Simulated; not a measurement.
Input file:

```yaml
crystal:
  periodic: [false, false, false]
  atoms:
    - {symbol: P, position_ang: [0.000000, 0.000000, 0.000000]}
    - {symbol: H, position_ang: [0.000000, 0.000000, 1.220000]}
basis:
  gaussian: {orbitals: def2-TZVP}
total_charge: -1
magnetization: {spin_polarized: true, initial_magnetization: 3}
correlation: {method: bccd, electrons: all}
```

```sh
$ dft run in.yaml --threads 1 --pin off --events-out ev --progress --plain --max-ram 2393MiB
```

The program prints:

```
260 factors; integrals over basis functions are off by at most 1.3e-3 eV
mean field evaluation 1: about -9280.7628 eV, gradient 1.1e1 eV
mean field evaluation 2: about -9280.7928 eV, gradient 1.1e1 eV
mean field evaluation 4: about -9281.9464 eV, gradient 1.7e0 eV
mean field evaluation 8: about -9281.9972 eV, gradient 1.9e-3 eV
mean field evaluation 16: about -9280.7628 eV, gradient 1.1e1 eV
mean field evaluation 32: about -9279.8264 eV, gradient 4.7e-2 eV
mean field evaluation 64: about -9279.8264 eV, gradient 4.3e-2 eV
mean field evaluation 96: about -9278.7927 eV, gradient 4.6e-2 eV
a density is far from that of the atoms, so the factors are made again for it
270 factors; integrals over basis functions are off by at most 1.3e-3 eV
mean field evaluation 128: about -9281.9973 eV, gradient 9.5e-4 eV
mean field evaluation 160: about -9278.7900 eV, gradient 3.1e-1 eV
mean field evaluation 192: about -9278.7674 eV, gradient 8.1e-1 eV
mean field -9281.99729339 eV, -341.1071089685 hartree, gradient 6.8e-6 eV, S^2 3.770539; 3 other end points of the search recorded, 0 dependent functions left out
determinant -9281.99729339 eV, -341.1071089685 hartree, with singles and doubles -9288.53652394 eV, -341.3474212585 hartree
determinant -9279.82645359 eV, -341.0273320771 hartree, with singles and doubles -9286.29752104 eV, -341.2651394196 hartree
determinant -9278.79288151 eV, -340.9893490039 hartree, with singles and doubles -9285.43503717 eV, -341.2334437221 hartree
reference -9281.99729339 eV, -341.1071089685 hartree; 10, 7 occupied and 33, 36 virtual orbitals, 270 factors
second order -5.89934986 eV of doubles, -0.00000000 eV of singles
cycle   1  -6.53430194 eV  change    4.9e-3 eV  update   3.2e-3
cycle   2  -6.53296830 eV  change    1.3e-3 eV  update   7.9e-4
cycle   3  -6.53290912 eV  change    5.9e-5 eV  update   3.7e-4
cycle   4  -6.53309496 eV  change   -1.9e-4 eV  update   1.1e-4
cycle   5  -6.53312105 eV  change   -2.6e-5 eV  update   3.3e-5
cycle   6  -6.53311867 eV  change    2.4e-6 eV  update   1.3e-5
Total energy: -9288.53041206 eV, -341.3471966512 hartree
```

Ran on 1 thread of Arm Neoverse V2, shared host: 1.9 s wall, 0.12 GiB peak host memory.
